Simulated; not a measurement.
**PH₄⁺, singlet: breathe scan**

Starting geometry (PBE0/def2-TZVP stationary point for this spin, not checked as a minimum):

```xyz
5

P     0.0000    0.0000    0.0000
H     0.8072    0.8103    0.8085
H    -0.8110   -0.8062    0.8088
H    -0.8063    0.8070   -0.8126
H     0.8101   -0.8111   -0.8047
```

From there all distances are scaled together; atoms are numbered as listed. Energies are in kJ/mol, counted from the starting geometry at the same level.

Basis 6-31G. Only valence electrons are correlated (noble-gas cores frozen). Prefix R: restricted or restricted open-shell reference; prefix U: unrestricted. Active spaces: valence = (8e, 8o) chosen from the atoms' valence shells.

Unrestricted rows (U) aren't spin-pure: their determinants' ⟨S²⟩ exceeds S(S+1) by up to 2.96, so they mix in states of higher spin. Coupled cluster chose its determinant by a search with trial CCSD, here up to 0.53 eV above the lowest Hartree–Fock solution of its kind. Runs in a small pair space aren't shown, since their orbitals change along the scan. A value is left out where its run failed or describes another state than the reference as far as symmetry and spin tell, or, spin-broken singlets apart, can't be checked.

Full CI is exact within this basis and frozen core; it isn't the basis-set limit. The frozen core follows each run's orbitals, which can shift R against U totals by a few meV.

```tsv
scale of all distances	full CI	unpaired electrons (full CI)	error RHF	error CISD	error UCCSD	error UCCSD(T)	error RCCSDT	error MRCISD+Q (valence space)
0.893	161.0	0.01	-30.2	-3.8	-0.7	-0.2	-0.1	0.0
1.000	0.0	0.03	0.0	0.0	0.0	0.0	0.0	0.0
1.109	55.0	0.05	36.9	6.2	1.4	0.5	0.1	0.0
1.310	357.8	0.19	120.4	27.2	7.3	2.6	0.8	-0.1
1.530	699.5	0.70	242.1	73.9	33.2*	21.1*	2.9	-0.2
1.721	915.0	1.82	381.4	144.4	35.1*	19.0*	8.2	-0.2
1.993	1085.0	4.05	621.0	287.8	–	–	27.1	-0.2
2.408	1169.8	5.95	976.9	516.2	4.4	5.7	70.0*	-0.4
```

An asterisk marks runs whose energy the program itself flagged as in doubt.

Unpaired electrons are Σ n²(2−n)² over natural occupations. Errors are those of relative energies. In total energy the starting point itself misses full CI by: RHF 242.3, CISD 11.6, UCCSD 2.7, UCCSD(T) 0.7, RCCSDT 0.1, MRCISD+Q (valence space) 0.7 kJ/mol.

Spread of the error over the points with a reference, to 2.408 (largest less smallest): MRCISD+Q (valence space) 0.5, UCCSD(T) 21.3 (7 of 8 points), UCCSD 35.8 (7 of 8 points), RCCSDT 70.0, CISD 520.0, RHF 1007.0 kJ/mol.

Going outwards, the relative energy of CISD first misses by more than 4.2 kJ/mol (1 kcal/mol) at 1.109.

RHF keeps both spins in the same orbitals, so it can't give open-shell fragments and ends 976.9 kJ/mol too high at 2.408. MRCISD+Q (valence space) stays parallel to the reference within 0.5 kJ/mol over the points shown. CISD is cut at a fixed excitation level from one determinant, and lies 516.2 kJ/mol too high at 2.408.

Time and hardware: 184 timed runs behind this (inputs of 5 atoms; 2 unconverged or failed) lasted 0.15 s to 4.6 min of wall time each (median 0.75 s), on one thread of Arm Neoverse V2. For example: PBE0/6-31G (12 runs), 0.27 to 6 s each; PBE/6-31G (8 runs), 0.27 to 7 s each; CCSD(T)/6-31G (12 runs), 0.15 to 6 s each. Launch command: `dft run in.yaml --threads 1 --pin off --events-out ev --progress --plain --max-ram 2393MiB`. The times give a sense of scale, and aren't a controlled comparison. The hosts were shared, so the times are rough. The program was a development build.
